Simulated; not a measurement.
The input, for the program:

```yaml
crystal:
  periodic: [false, false, false]
  atoms:
    - {symbol: C, position_ang: [0.000000, 0.000000, 0.000000]}
    - {symbol: Li, position_ang: [0.000000, 0.000000, 6.100000]}
basis:
  gaussian: {orbitals: "6-31++G**"}
total_charge: 1
magnetization: {spin_polarized: false, initial_magnetization: 8}
correlation: {method: fic_mrcisd_q, electrons: outside_noble_gas, active_space: {window: {electrons: 4, orbitals: 5}, states: [{multiplicity: 3, weights: [0.5, 0.5]}, {multiplicity: 5, weights: [1]}]}}
```

```sh
$ dft run in.yaml --threads 1 --pin off --events-out ev --progress --plain --max-ram 2393MiB
```

(1) One thing in this input was set wrong on purpose, beside settings that are merely unusual. What is the gravest fault, and what does the program do?

Results:

(1) Far too many unpaired electrons. How the run ends: stopped by an error.
```
574 factors; integrals over basis functions are off by at most 1.0e-7 eV
mean field evaluation 1: about -869.8679 eV, gradient 2.0e1 eV
mean field evaluation 2: about -870.1596 eV, gradient 2.0e1 eV
mean field evaluation 4: about -871.9778 eV, gradient 9.5e-1 eV
mean field evaluation 8: about -872.0036 eV, gradient 7.0e-3 eV
mean field evaluation 16: about -871.8631 eV, gradient 1.3e-1 eV
mean field evaluation 32: about -872.0013 eV, gradient 2.9e-1 eV
mean field -872.00364181 eV, -32.0455427711 hartree, gradient 2.1e-6 eV, S^2 20.000000; 6 other end points of the search recorded, 0 dependent functions left out
reference -872.00364181 eV, -32.0455427711 hartree; 8, 0 occupied and 30, 38 virtual orbitals, 574 factors
Error: 4 electrons in 5 orbitals form no window around the highest filled level of the reference
```

Timing: the run behind this (2 atoms in its input) lasted 0.3 s of wall time on one thread of Arm Neoverse V1. The host was shared, and the program was a development build.
